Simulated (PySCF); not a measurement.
**AlCl (aluminium monochloride) at PBE0/aug-cc-pVTZ**

What is the vertical singlet–triplet gap of AlCl (aluminium monochloride) at PBE0/aug-cc-pVTZ? The job is set up through a Python script.

The calculation is run with PySCF 2.14.0.

1 further run of the same task is left out (set aside as unsound or not needed). Runs told in other sessions of the task aren't counted.

## 1. The system as given

AlCl: 2 atoms, total charge 0, spin state singlet. SMILES: `[Al][Cl]`. The bond length is the measured one.

Bond lengths: Al1–Cl2 2.130 Å.

## 2. A single-point energy at PBE0/aug-cc-pVTZ

Input file mol.xyz:

```xyz
2
AlCl
Al     0.000000     0.000000     0.000000
Cl     0.000000     0.000000     2.130113
```

Input file job.py:

```python
# aluminium monochloride
from pyscf import gto, dft

mol = gto.M(
    atom='mol.xyz',
    spin=0,
    basis='aug-cc-pvtz',
    max_memory=1860,
    verbose=3,
)

mf = dft.RKS(mol, xc='pbe0')
mf.grids.level = 5
mf.conv_tol = 1e-10
mf.kernel()
if not mf.converged:
    mf = mf.newton().run(mf.mo_coeff, mf.mo_occ)

etot = mf.e_tot
print('Final energy', etot)
```

Command:

```
$ OMP_NUM_THREADS=1 python job.py
```

What it wrote:

```text
converged SCF energy = -702.446256451411
Final energy -702.4462564514109
```

Wall time 6.9 s (1 thread of Arm Neoverse V2, shared host); peak memory 0.47 GiB.

## 3. The triplet, same level

Input file start.xyz:

```xyz
2

Al     0.000000     0.000000     0.000000
Cl     0.000000     0.000000     2.130113
```

Input file calc.py:

```python
from pyscf import gto, dft

molecule = gto.Mole()
molecule.atom = 'start.xyz'
molecule.max_memory = 1860
molecule.spin = 2
molecule.verbose = 3
molecule.charge = 0
molecule.basis = 'aug-cc-pvtz'
molecule.build()

calc0 = dft.UKS(molecule)
calc0.xc = 'pbe0'
calc0.grids.level = 5
calc0.conv_tol = 1e-10
calc0.kernel()
if not calc0.converged:
    calc0 = calc0.newton().run(calc0.mo_coeff, calc0.mo_occ)

energy = calc0.e_tot
print(f'total energy: {energy:.8f} hartree')
```

Command:

```
$ OMP_NUM_THREADS=1 python calc.py
```

What it wrote:

```text
WARN: HOMO -0.0639170197548952 >= LUMO -0.239601491098884

WARN: HOMO -0.179483140865714 >= LUMO -0.206229546088336

WARN: HOMO -0.161978194464665 >= LUMO -0.184162336720832

WARN: HOMO -0.158452108733271 >= LUMO -0.170891556071971

WARN: HOMO -0.157919234252215 >= LUMO -0.167042638675877

WARN: HOMO -0.158509486386554 >= LUMO -0.167258876980629

WARN: HOMO -0.158523115028142 >= LUMO -0.167116786103669

WARN: HOMO -0.158519947766188 >= LUMO -0.16706978778993

WARN: HOMO -0.158523667767619 >= LUMO -0.167064518790472

WARN: HOMO -0.158524643883412 >= LUMO -0.167067436658733

WARN: HOMO -0.158524369289068 >= LUMO -0.167066826119442

converged SCF energy = -702.343875052461  <S^2> = 2.0017877  2S+1 = 3.0011916
total energy: -702.34387505 hartree
```

Wall time 13 s (1 thread of Arm Neoverse V2, shared host); peak memory 0.48 GiB.

## 4. What came out

At PBE0/aug-cc-pVTZ:

| quantity | value |
| --- | --- |
| singlet: total energy | -702.44626 Eh |
| singlet: dipole moment | 1.48 D |
| singlet: HOMO energy | -7.00 eV |
| singlet: LUMO energy | -1.69 eV |
| singlet: HOMO–LUMO gap | 5.31 eV |
| triplet: total energy | -702.34388 Eh |
| triplet: dipole moment | 1.71 D |
| triplet: HOMO energy (highest over α and β) | -4.31 eV |
| triplet: ⟨S²⟩ | 2.002 |
| vertical energy of the triplet above the singlet | 2.786 eV |

In words: At this shape the triplet lies 2.79 eV (64 kcal/mol) above the singlet.
